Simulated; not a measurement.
CH$_{6}$Si, charge -1, doublet, at the geometry of the source list (a state made from the parent by changing its charge; the spin is typed, not shown lowest) (a gas-phase anion, which may not be bound at this level).

Here is a job for the program.
Input:
```yaml
crystal:
  periodic: [false, false, false]
  atoms:
    - {symbol: Si, position_ang: [-0.90600000, 0.10350000, -0.02030000]}
    - {symbol: C, position_ang: [0.97630000, -0.11150000, 0.02190000]}
    - {symbol: H, position_ang: [-1.47950000, -0.79850000, -1.02150000]}
    - {symbol: H, position_ang: [-1.23290000, 1.48800000, -0.36840000]}
    - {symbol: H, position_ang: [-1.46450000, -0.21230000, 1.29620000]}
    - {symbol: H, position_ang: [1.25200000, -1.13100000, 0.27800000]}
    - {symbol: H, position_ang: [1.43280000, 0.54590000, 0.75700000]}
    - {symbol: H, position_ang: [1.42180000, 0.11590000, -0.94280000]}
basis:
  gaussian:
    orbitals: cc-pV_T+d_Z.json
hamiltonian:
  xc: {name: SVWN5}
total_charge: -1
magnetization: {spin_polarized: true, initial_magnetization: 1}
```
The basis file holds cc-pV(T+d)Z in the JSON format of the Basis Set Exchange.

### Question
What does this run give for the number of basis functions, total energy?

### Answer

The number of basis functions comes out as 153 and the total energy comes out as -329.576156 Ha.

A gas-phase anion may not be bound at this level; its values then depend on the basis.
